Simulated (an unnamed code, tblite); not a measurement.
Isomers of C₅H₅⁻ (singlet), found by a short tight-binding search and relaxed with PBE-D4/def2-SVPD in the unnamed code.

The xTB rows come from tblite. Correlated methods freeze 5 core orbitals.

Run but left out: HF/def2-TZVPD (A: restricted singlet, unstable towards broken spin symmetry).

A: The restricted singlet is unstable towards broken spin symmetry in Hartree–Fock (as tested in another run); at PBE-D4/def2-TZVPD, r2SCAN-D4/def2-TZVPD, B97M-V/def2-TZVPD, PBE0-D4/def2-TZVPD and others this wasn't settled. At PBE-D4/def2-TZVPD, r2SCAN-D4/def2-TZVPD, B97M-V/def2-TZVPD, PBE0-D4/def2-TZVPD and others the highest occupied level of the charge -1 singlet lies above zero (up to 1.84 eV). The electron is either unbound and held by the finite basis, or the level is raised by self-interaction error. At CCSD(T)/def2-TZVPD the restricted singlet (for correlated methods, its reference) is unstable: a solution with broken spin symmetry lies lower. B: At PBE-D4/def2-TZVPD, r2SCAN-D4/def2-TZVPD, B97M-V/def2-TZVPD the highest occupied level of the charge -1 singlet lies above zero (up to 0.90 eV). By energy differences its removal costs 1.99 eV (vertical, to the charge 0 doublet, at PBE-D4/def2-TZVPD); a positive level beside a positive removal energy at the same level points to self-interaction error. C: The restricted singlet is unstable towards broken spin symmetry in Hartree–Fock (as tested in another run); at PBE-D4/def2-TZVPD, r2SCAN-D4/def2-TZVPD, B97M-V/def2-TZVPD, PBE0-D4/def2-TZVPD and others this wasn't settled. At PBE-D4/def2-TZVPD, r2SCAN-D4/def2-TZVPD, B97M-V/def2-TZVPD, PBE0-D4/def2-TZVPD and others the highest occupied level of the charge -1 singlet lies above zero (up to 1.77 eV). The electron is either unbound and held by the finite basis, or the level is raised by self-interaction error. At CCSD(T)/def2-TZVPD the restricted singlet (for correlated methods, its reference) is unstable: a solution with broken spin symmetry lies lower.

Other spin states weren't relaxed.

A:

Cartesian coordinates in Å:
```
C 0.844 -0.187 0.145
C -0.862 0.810 -0.541
C 0.421 0.716 -1.001
C -0.576 -0.082 0.655
C -0.049 -1.472 0.163
H 0.875 0.944 -1.986
H 0.248 -2.021 1.105
H -0.830 0.169 1.702
H -1.802 1.141 -1.024
H 1.733 -0.019 0.781
```

B:

| atom | x (Å) | y (Å) | z (Å) |
| --- | --- | --- | --- |
| C1 | 0.818 | -0.354 | 0.820 |
| C2 | -1.012 | 0.646 | -0.158 |
| C3 | 0.819 | -0.691 | -0.564 |
| C4 | -0.312 | -0.073 | -1.168 |
| C5 | -0.314 | 0.472 | 1.070 |
| H6 | 1.562 | -0.676 | 1.566 |
| H7 | -0.595 | -0.139 | -2.230 |
| H8 | -0.599 | 0.902 | 2.044 |
| H9 | -1.933 | 1.234 | -0.302 |
| H10 | 1.565 | -1.320 | -1.076 |

C:

Cartesian coordinates in Å:
```
C 0.9877 -0.6558 0.0370
C -1.5671 -0.2110 0.0143
C -0.4688 0.8627 0.0223
C -0.2905 -0.4043 0.8466
C 0.8290 0.4796 -0.7001
H 1.6427 -1.5409 -0.0743
H -0.3044 -0.4365 1.9528
H -0.6288 1.8697 0.4527
H -1.5082 -0.8130 -0.9248
H 1.3082 0.8494 -1.6265
```

Question: Estimate their order by electronic energy at PBE0-D4/def2-TZVPD, counted from the lowest.

Answer: B (0.00) < C (4.25) < A (4.38), in eV.

Question: Do the other levels pick the same lowest one?

Answer: All that were run do. Energies above each level's lowest (eV):

```tsv
level	A	B	C
GFN1-xTB	4.18	0.00	4.00
GFN2-xTB	4.02	0.00	3.95
PBE-D4/def2-TZVPD	4.26	0.00	4.15
r2SCAN-D4/def2-TZVPD	4.43	0.00	4.31
B97M-V/def2-TZVPD	4.24	0.00	4.16
PBE0-D4/def2-TZVPD	4.38	0.00	4.25
r2SCAN0-D4/def2-TZVPD	4.48	0.00	4.36
MP2/def2-TZVPD	4.48	0.00	4.37
CCSD/def2-TZVPD	4.33	0.00	4.22
CCSD(T)/def2-TZVPD	4.31	0.00	4.20
```
Point groups (tolerance 0.1 Å): A Cs, B D5h, C Cs. A and C have the same bonds, so they are conformers or stereoisomers. Lower isomers may exist.

Wall time of the runs with 10 atoms in the input: PBE-D4/def2-TZVPD single point in the unnamed code (3 runs), 3.9 to 10 s each on 4 threads; PBE0-D4/def2-TZVPD single point in the unnamed code (3 runs), 5.5 to 8 s each on 4 threads; r2SCAN-D4/def2-TZVPD single point in the unnamed code (3 runs), 8 to 11 s each on 4 threads; r2SCAN0-D4/def2-TZVPD single point in the unnamed code (3 runs), 8.1 to 12 s each on 4 threads; B97M-V/def2-TZVPD single point in the unnamed code (3 runs), 13 to 17 s each on 4 threads; CCSD(T)/def2-TZVPD single point in the unnamed code (3 runs), 4.5 to 6.3 min each on 4 threads. They ran on Intel Xeon at 2.5 GHz. The times give a sense of scale, and aren't a controlled comparison. The hosts were shared, and the unnamed code was a development build.
